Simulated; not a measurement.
Compare A (`C=C(O)C#N`) with its isomer B (`CC(=O)C#N`).

Isolated molecules relaxed with PBE0-D4/def2-TZVP; ΔE leaves out vibrations. CCSD(T)/CBS is the MP2 limit (def2-TZVPP, def2-QZVPP) plus CCSD(T) − MP2 in def2-TZVPP, frozen cores. This one scheme is used for every species. DFT in def2-TZVPP. B3LYP here is the variant with VWN-RPA as its local correlation; programs differ in this. Each species was taken in one conformer, which may not be the lowest.

Q: Which is lower in electronic energy at CCSD(T)/CBS, and by how much? (Estimate.)

A: Computed: B, by 32.0 kJ/mol.

Q: Give E(B) − E(A) in kJ/mol with PBE0-D4, B3LYP, B2PLYP, B3LYP-D4, r2SCAN-D4, CCSD(T)/def2-TZVPP, CCSD(T)/def2-SVP. (An estimate is asked.)

A: the program gave: PBE0-D4 -31.4, B3LYP -33.4, B2PLYP -37.0, B3LYP-D4 -32.8, r2SCAN-D4 -32.6, CCSD(T)/def2-TZVPP -36.7, CCSD(T)/def2-SVP -52.9. None reverses the order clearly.

Q: Does the order hold for the free energy at 298.15 K (harmonic terms from PBE0-D4)? (Best estimate.)

A: Computed: Yes: G(B) − G(A) = -35.1 kJ/mol, for one conformer each.

Largest T1 diagnostic: 0.015.

At CCSD(T), def2-SVP lies −20.9 kJ/mol from the extrapolated value and def2-TZVPP −4.7 kJ/mol. In def2-TZVPP, CCSD(T) changes the Hartree–Fock value by +7.2 kJ/mol (the triples alone add +0.9 kJ/mol) and MP2 changes it by +6.1 kJ/mol.

Wall times of runs on species here (8 atoms): PBE0-D4/def2-TZVPP single point (2 runs), 2.1 to 2.9 s each on 2 threads; PBE0-D4/def2-TZVP vibrational analysis (2 runs), 73 s to 1.8 min each on 2 threads, plus one NVIDIA H100 GPU for one of the runs. They ran on AMD EPYC 7R13 or Arm Neoverse V1. The hosts and some GPUs were shared, and the program was a development build.
